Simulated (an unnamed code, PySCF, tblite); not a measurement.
## Rock-salt CaO, cohesive energy

Reference value: 5.53 ± 0.03 eV/atom (worked out here from tabulated enthalpies at 298 K, copied from a table, unchecked, brought to a static lattice with a Debye model, atoms in their spin–orbit ground levels; inputs from the CRC Handbook).

```csv
level (code),value (eV/atom),cell (Å³/atom),error (eV/atom)
IPEA1-xTB (tblite),7.85,11.78,+2.32
LDA (unnamed code),6.35,13.04,+0.82
PBE (unnamed code),5.46,14.09,-0.07
PBEsol-D3(BJ) (unnamed code),6.07,13.16,+0.54
HSE06 (unnamed code),5.26,13.81,-0.27
Hartree–Fock (PySCF),3.69 ± 0.06,14.44,-1.84
CCSD (PySCF),5.28 ± 0.1,14.06,-0.25
```

Leaving aside IPEA1-xTB (doubt noted below): Once the reference is moved by up to 0.20 eV/atom (a margin picked here for doubts on the reference and the settings) and values within 0.03 eV/atom count as equal, the nearest can be PBE (-0.07 eV/atom), CCSD (-0.25 eV/atom) or HSE06 (-0.27 eV/atom). Farthest off among them: Hartree–Fock (-1.84 eV/atom).

Free atoms are spin-polarised, in the lowest state found; at levels without +SOC their spin–orbit coupling is left out.  A ± on a computed value is a rough bar: the spread of its extrapolation, a floor set from checks against published values, or a statistical error. IPEA1-xTB: the free atoms are run in the same model without spin. IPEA1-xTB: this parameter set was refitted to ionisation energies, not structures. IPEA1-xTB: the run uses a supercell at the zone centre in place of a k mesh. Each level is taken at its own relaxed cell. Cutoffs and k meshes differ between the levels. The unnamed code's density-functional and Hartree–Fock values are scalar-relativistic unless marked +SOC, with PAW data made under PBE.

Differences are worked out from the printed values.

The unnamed code is a program for electronic structure.
